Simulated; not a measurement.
We consider chalcopyrite AgAlS2, described by PBE-D4 (plane waves, PAW).

Settings: plane-wave cutoff 520 eV, 8×8×8 k mesh, Fermi–Dirac smearing 0.01 eV, no spin polarisation, scalar-relativistic PAW data made under PBE.

Energies at three volumes about the minimum:

```tsv
V (Å³/atom)	E − E_lowest (meV/atom)
20.397	1.94
20.814	0.00
21.230	1.77
```

Q: Fit a parabola by hand: where is the minimum, and what is the bulk modulus?

A: Slopes: (0.00 − 1.94)/(20.814 − 20.397) = -4.652 and (1.77 − 0.00)/(21.230 − 20.814) = 4.255 meV/Å³. Curvature E″ = 2 × (4.255 − (-4.652))/(21.230 − 20.397) = 21.385 meV/Å⁶. From the middle of the first interval, the slope vanishes at V0 = 20.6055 − (-4.652)/21.385 = 20.823 Å³/atom. B = V0 E″ = 20.823 × 21.385 meV/Å³ × 0.1602 GPa per meV/Å³ = 71.3 GPa. The full Birch–Murnaghan fit to all volumes gives V0 = 20.815 Å³/atom and B0 = 71.4 GPa.

Shape and atoms are relaxed at each volume.

Note: the bulk modulus comes from volumes at which shape and atoms were relaxed.
